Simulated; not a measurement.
Reading a saddle point

A first-order saddle point of Si$_{2}$H$_{8}$O, singlet, PBE0-D4/def2-TZVP, with one imaginary mode of 1172i cm⁻¹:

```
11
angstrom
Si -0.4757 -0.0364 -0.5155
H 1.1538 0.5620 -0.9039
H -0.4832 -0.7532 -1.8185
H -1.9435 0.0325 -0.1633
Si 0.5137 -1.1914 1.2544
H 0.5491 1.5643 -0.9540
O -0.4751 1.8344 -0.6206
H 0.8894 -0.2023 2.3032
H -0.3939 -2.1982 1.8727
H 1.7525 -1.8675 0.7846
H -1.0870 2.2556 -1.2391
```

Program: an electronic-structure code. Basis: def2-TZVPP and def2-QZVPP. Cores are frozen in the correlated methods. Extrapolation: Hartree–Fock as exp(−7.88 √X), correlation as X^−2.97.

Which contacts change along the imaginary mode, and what lies on either side? (A judgement: the text doesn't fix the answer.)

Computed: The step is Si₂H₆ ([SiH3][SiH3]) + H₂O → Si₂H₆O ([OH][SiH2][SiH3]) + H₂, with the molecules in contact on both sides. Shortening one way: Si1–O7, H2–H6; lengthening the same way: Si1–H2, H6–O7.
```csv
pair,one side (Å),saddle (Å),other side (Å)
Si1–O7,3.23,1.87,1.66
H2–H6,2.80,1.17,0.75
Si1–H2,1.49,1.78,4.29
H6–O7,0.96,1.11,2.59
```

Which side is lower, and how far does the saddle lie above each? (An estimate is asked for; the value comes from the calculation.)

By the calculation: The side with Si1–O7, H2–H6 short is lower by 50.9 kJ/mol; the saddle lies 224.5 kJ/mol above it and 173.7 kJ/mol above the other (CCSD(T) at an estimated basis limit (MP2 extrapolated from triple and quadruple zeta, plus CCSD(T) − MP2 in triple zeta); electronic energies).

No T1 diagnostic of these runs exceeds 0.014. The start structure is not quite a true minimum (one mode of 35i cm⁻¹).

Labels in which every atom is bracketed show which atoms are joined, not bond orders.

For scale, one of the runs: CCSD(T)/def2-TZVPP, 227 basis functions, launched by `dft run in.yaml --threads 4 --pin off --events-out ev --progress --plain --max-ram 9574MiB`. Hardware: 4 CPU threads of an Intel Xeon, shared host. Wall time 99 s; peak host memory 3.5 GiB.
